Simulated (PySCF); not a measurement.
Molecule: `C/C=C/CN`, C4H9N.

Bonds (- single, = double, # triple, : aromatic): C1-C2, C2=C3, C3-C4, C4-N5. C1 carries H6, H7, H8; C2 carries H9; C3 carries H10; C4 carries H11, H12; N5 carries H13, H14. Stereochemistry as in C/C=C/CN.

Frames of a GFN2-xTB Langevin trajectory at 600 K; GIAO PBE0/pcSseg-1 shieldings in PySCF 2.14.0 with density-fitted response routines, gas phase, non-relativistic; equivalent atoms averaged within each frame.

δ = σ(ref) − σ, references computed at the same level: $^{13}$C (186.93 ppm), $^{1}$H (31.72 ppm) vs TMS; NH3 for $^{15}$N (267.73 ppm). The references are static minima.

**Question.** How do the shifts (ppm) fluctuate along the trajectory?

**Answer.** 
```tsv
time (fs)	C2	C3	C4	C1	N5	H9	H10	H11/H12	H6/H7/H8	H13/H14
250	149.6	143.2	53.4	29.0	55.1	6.69	5.95	4.18	3.68	1.75
425	157.5	155.3	54.0	16.5	30.7	7.34	5.28	3.92	1.39	0.39
625	149.4	160.3	62.6	26.9	59.5	5.82	6.70	4.68	2.47	1.16
800	133.1	156.6	43.7	26.7	32.5	6.89	7.14	2.91	2.44	0.28
1000	135.7	157.8	54.3	20.3	36.3	6.50	6.34	3.49	1.68	0.28
mean of frames	145.1	154.6	53.6	23.9	42.8	6.65	6.28	3.84	2.33	0.77
standard deviation	10.3	6.7	6.7	5.3	13.5	0.56	0.71	0.67	0.89	0.66
```

5 frames give an uncertainty of the mean of about the standard deviation over 2.2 at best, since frames this close in time may not be independent; classical motion lacks zero-point vibration, and the reference would need the same averaging.

Time and hardware: 5 timed runs behind this (PBE0/pcSseg-1 NMR shielding; inputs of 14 atoms) needed 6.7 to 7.3 s of wall time each (median 7 s), on one thread of Arm Neoverse V2. The hosts were shared, so the times are rough.
